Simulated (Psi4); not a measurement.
# HF (hydrogen fluoride): BCCD/cc-pVDZ (DKH3)

Aim: the energy change on altering one bond length of HF (hydrogen fluoride) at BCCD/cc-pVDZ (DKH3), from 2 runs. 

The calculation is run with Psi4 1.11.

2 further runs of the same task are left out: 2 set aside as unsound or not needed.

### 1 The system as given

HF: 2 atoms, total charge 0, spin state singlet. As SMILES, `F`. Geometry: relaxed at PBE0-D4/def2-TZVP.

Bond lengths: F1–H2 0.920 Å.

### 2 The energy at BCCD/cc-pVDZ (DKH3)

The input, calc.dat:

```
memory 1.6 GB

molecule {
  0 1
  F
  H 1 0.919961
  symmetry c1
}

set {
  basis cc-pVDZ
  scf_type pk
  relativistic dkh
  dkh_order 3
}

e, wfn = energy("bccd", return_wfn=True)
print_variables()
```

Command:

```
$ psi4 -n 1 calc.dat calc.out
```

calc.out, cut to the lines that bear on the results:

```text
[...]
  Running in c1 symmetry.
[...]
  Nuclear repulsion =    5.176953040433236
[...]
  Multiplicity = 1
[...]
  Nalpha       = 5
  Nbeta        = 5
[...]
    Number of basis functions: 19
[...]
   @RHF iter   1:  -100.06123478392183   -3.67212e-01   1.65119e-02 ADIIS/DIIS
[...]
   @RHF iter   9:  -100.09886350744286   -3.26850e-13   3.77599e-09 DIIS
[...]
    Orbital Energies [Eh]
    ---------------------
    Doubly Occupied:
       1A    -26.307814     2A     -1.585181     3A     -0.745845
       4A     -0.628428     5A     -0.628428
[...]
  @RHF Final Energy:  -100.09886350744286
   => Energetics <=
    Nuclear Repulsion Energy =              5.1769530404332356
    One-Electron Energy =                -150.7602414843858014
    Two-Electron Energy =                  45.4844249365097042
    Total Energy =                       -100.0988635074428714
[...]
 Multipole Moments:
 ------------------------------------------------------------------------------------
     Multipole            Electronic (a.u.)      Nuclear  (a.u.)        Total (a.u.)
 ------------------------------------------------------------------------------------
 L = 1.  Multiply by 2.5417464519 to convert [e a0] to [Debye]
 Dipole X            :         -0.0000000            0.0000000           -0.0000000
 Dipole Y            :          0.0000000            0.0000000            0.0000000
 Dipole Z            :         -0.0944246            0.8627081            0.7682835
 Magnitude           :                                                    0.7682835
[...]
      * MP2 total energy                      = -100.302789078878092
[...]
      * CCSD total energy                     = -100.307750873968700
[...]
      * MP2 total energy                      = -100.304183362042451
[...]
      * CCSD total energy                     = -100.307612334272150
[...]
      * MP2 total energy                      = -100.304209156777077
[...]
      * CCSD total energy                     = -100.307608189546855
[...]
```

It took 3.9 s on 1 thread of INTEL XEON PLATINUM 8581C at 2.30GHz (Emerald Rapids), shared host; peak memory 0.21 GiB.

### 3 The distorted shape

The input, fh.xyz:

```xyz
2
FH
F     -0.935971     0.347029    -0.471346
H      0.390000    -0.144600     0.196400
```

The input, calc.py:

```python
import psi4

psi4.set_memory(1600000000)
psi4.set_num_threads(1)
psi4.set_output_file('fh.out', False)

with open('fh.xyz') as f:
    atoms = ''.join(f.readlines()[2:])
geom = psi4.geometry('0 1\n' + atoms + 'symmetry c1')

options = {'basis': 'cc-pVDZ', 'reference': 'rhf', 'scf_type': 'pk', 'relativistic': 'dkh', 'dkh_order': 3}
psi4.set_options(options)

e_tot, wfn = psi4.energy("bccd", molecule=geom, return_wfn=True)
print(f'total energy {e_tot:.8f} hartree = {e_tot * 27.211386:.5f} eV')
```

Command:

```
$ python calc.py
```

fh.out, cut to the lines that bear on the results:

```text
[...]
  Running in c1 symmetry.
[...]
  Nuclear repulsion =    3.045332316974058
[...]
  Multiplicity = 1
[...]
  Nalpha       = 5
  Nbeta        = 5
[...]
    Number of basis functions: 19
[...]
   @RHF iter   1:   -99.82577007480080   -4.93147e-01   2.25590e-02 DIIS/ADIIS
[...]
   @RHF iter  10:   -99.93552829813562   -9.94760e-14   4.66782e-10 DIIS
[...]
    Orbital Energies [Eh]
    ---------------------
    Doubly Occupied:
       1A    -26.308571     2A     -1.483492     3A     -0.591865
       4A     -0.591865     5A     -0.550988
[...]
  @RHF Final Energy:   -99.93552829813562
   => Energetics <=
    Nuclear Repulsion Energy =              3.0453323169740578
    One-Electron Energy =                -146.9081595779681493
    Two-Electron Energy =                  43.9272989628584796
    Total Energy =                        -99.9355282981356083
[...]
 Multipole Moments:
 ------------------------------------------------------------------------------------
     Multipole            Electronic (a.u.)      Nuclear  (a.u.)        Total (a.u.)
 ------------------------------------------------------------------------------------
 L = 1.  Multiply by 2.5417464519 to convert [e a0] to [Debye]
 Dipole X            :         -0.0000000            0.0000000           -0.0000000
 Dipole Y            :          0.0000000            0.0000000            0.0000000
 Dipole Z            :         -0.2695452            1.4665720            1.1970269
 Magnitude           :                                                    1.1970269
[...]
      * MP2 total energy                      = -100.166815695298837
[...]
      * CCSD total energy                     = -100.176861760651363
[...]
      * MP2 total energy                      = -100.176337582998570
[...]
      * CCSD total energy                     = -100.176508251565252
[...]
      * MP2 total energy                      = -100.176352593500170
[...]
      * CCSD total energy                     = -100.176507623420491
[...]
```

Standard output:

```text
total energy -100.17650762 hartree = -2725.94162 eV
```

It took 7.5 s on 1 thread of INTEL XEON PLATINUM 8581C at 2.30GHz (Emerald Rapids), shared host; peak memory 0.2 GiB.

### 4 Results

Level: BCCD/cc-pVDZ (DKH3).

```
                                                         quantity          value
                                        first shape: total energy  -100.30761 Eh
                 first shape: HOMO energy (Hartree–Fock orbitals)      -17.10 eV
                 first shape: LUMO energy (Hartree–Fock orbitals)        4.98 eV
               first shape: HOMO–LUMO gap (Hartree–Fock orbitals)       22.08 eV
                                  first shape: correlation energy     -208.7 mEh
                                    distorted shape: total energy  -100.17651 Eh
             distorted shape: HOMO energy (Hartree–Fock orbitals)      -14.99 eV
             distorted shape: LUMO energy (Hartree–Fock orbitals)       -0.01 eV
           distorted shape: HOMO–LUMO gap (Hartree–Fock orbitals)       14.98 eV
                              distorted shape: correlation energy     -241.0 mEh
energy change with the F1–H2 bond stretched from 0.920 to 1.564 Å       3.567 eV
```

With the F1–H2 bond stretched from 0.920 to 1.564 Å the energy rises by 3.57 eV (344 kJ/mol). The first shape isn't relaxed at this level, so the change isn't measured from a minimum.
